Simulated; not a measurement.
Input:

Input:
```yaml
crystal:
  periodic: [false, false, false]
  atoms:
    - {symbol: P, position_ang: [-0.00000000, -0.00000000, -0.98809696]}
    - {symbol: P, position_ang: [0.00000000, 0.00000000, 0.98809696]}
basis:
  gaussian:
    orbitals: 6-31G
total_charge: 1
magnetization: {spin_polarized: true, initial_magnetization: 1}
correlation: {method: fci, electrons: outside_noble_gas}
```

Task: Predict the final energy.

Result: -681.14471 Eh (FCI/6-31G). The basis has 26 functions. The state found in this small basis at this bond length is ²Σg⁺ (natural occupations 1.85 in each bonding π orbital and 1.02 in σg); the ground state of the real P₂⁺ ion is ²Πu.
